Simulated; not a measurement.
Born–Oppenheimer molecular dynamics of C$_{2}$H$_{8}$Si (11 atoms, charge 0, multiplicity 1). It starts at the highest image of a converged band. Of that band: Neighbouring images differ by up to 1.3 eV, so the band resolves the path poorly. A vibrational analysis at the climbing image gives one clearly imaginary mode, 940i cm⁻¹: a first-order saddle point.

Theory: UKS PBE0-D4/def2-SVP.

- ensemble: NVE (velocity Verlet)
- time step: 0.5 fs
- steps asked: 200
- starting velocities drawn for: 300 K
- seed: 3932

First frame:

```xyz
11
Properties=species:S:1:pos:R:3
Si 0.017 0.349 -0.765
C 1.312 0.759 0.568
C -0.845 -1.314 -0.427
H -1.042 1.489 -0.840
H -1.188 1.166 0.147
H 2.291 0.370 0.245
H 1.421 1.850 0.670
H 1.087 0.333 1.557
H -0.921 -1.572 0.640
H -0.278 -2.113 -0.929
H -1.854 -1.317 -0.866
```

Question: How far do the bonds stretch over the last three quarters of this one trajectory? (Pairs bonded in most of those frames.)

Answer: 
```
  bond  mean (Å)  spread (Å)  shortest  longest
Si1–C2     1.903       0.022      1.86     1.94
Si1–C3     1.904       0.022      1.85     1.94
Si1–H4     1.557       0.080      1.42     1.73
Si1–H5     1.553       0.071      1.43     1.74
 C2–H6     1.107       0.025      1.06     1.16
 C2–H7     1.106       0.022      1.06     1.15
 C2–H8     1.106       0.024      1.06     1.15
 C3–H9     1.111       0.016      1.08     1.15
C3–H10     1.108       0.021      1.07     1.15
C3–H11     1.108       0.019      1.07     1.15
```

Mean temperature of the second half: 1243 K. The conserved energy stayed within 0.24 meV per atom of its start (net change 0.041 meV per atom), so the integration is sound. The system heated up, since it started high on the potential surface and ran downhill. A run of 0.1 ps of so small a system gives no equilibrium averages. The orbitals stay closed-shell, which can raise the energy where a bond breaks towards radicals; this wasn't checked here.

The run took 7.7 min on 2 threads of Arm Neoverse V1, on a shared host, peak memory 0.22 GiB.
